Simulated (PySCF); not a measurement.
Species: isoxazole, C3H3NO.
Structure used (PBE0-D3(BJ)/def2-TZVP), in Å, numbered top down from 1:
```xyz
8
C3H3NO angstrom
C     -0.856    0.753    0.375
C      0.200   -0.190    0.351
N     -0.238   -1.410    0.225
O     -1.606   -1.309    0.162
C     -1.955   -0.026    0.251
H     -0.804    1.824    0.468
H      1.264   -0.020    0.421
H     -3.013    0.183    0.213
```

Level: wB97X-D/pcSseg-2 in PySCF, non-relativistic, on one gas-phase PBE0-D3(BJ)/def2-TZVP geometry that isn't relaxed in the solvent. The solvent is an IEF-PCM continuum (Bondi radii, 1.10 Å for H, scaled by 1.2). Specific hydrogen bonds and non-electrostatic terms are outside this model.

Gas phase at wB97X-D/pcSseg-2: HOMO -9.72 eV, LUMO 1.27 eV, dipole 3.02 D.

Q: What does the continuum do to the energy, the frontier levels and the dipole at wB97X-D/pcSseg-2 in chloroform?

A: 
```tsv
solvent	ε	E(solvent) − E(gas) (kcal/mol)	polarisation term (kcal/mol)	distortion of the solute (kcal/mol)	HOMO (eV)	LUMO (eV)	dipole (D)
chloroform	4.711	-3.94	-4.61	0.67	-9.68	1.30	3.72
```

The first energy column is the sum of the next two and covers electrostatics alone.

Q: Which radius a makes the point-dipole formula ΔE = −[(ε − 1)/(2ε + 1)]·μ²/a³ give the value in chloroform, with the gas-phase dipole?

A: μ = 1.188 au and |ΔE| = 0.00628 Eh give a = 2.28 Å; the farthest nucleus lies 2.15 Å from the centroid of the nuclei. The formula assumes a rigid point dipole at the centre of a sphere.

Q: Give the dipole vector in the frame of the coordinates (D, pointing from negative to positive charge), gas and chloroform.

A: Gas (-0.56, 2.96, 0.22), solvent (-0.70, 3.64, 0.27). Its length changes by +23 % and its direction by less than 1°.

wB97X-D is run here without its empirical dispersion term; that term would change no orbital, density or response property at a fixed geometry.

Run times: two timed runs behind this (wB97X-D/pcSseg-2 NMR shielding; inputs of 8 atoms) needed 18 s of wall time each, on one thread of Arm Neoverse V2. The hosts were shared with other jobs.
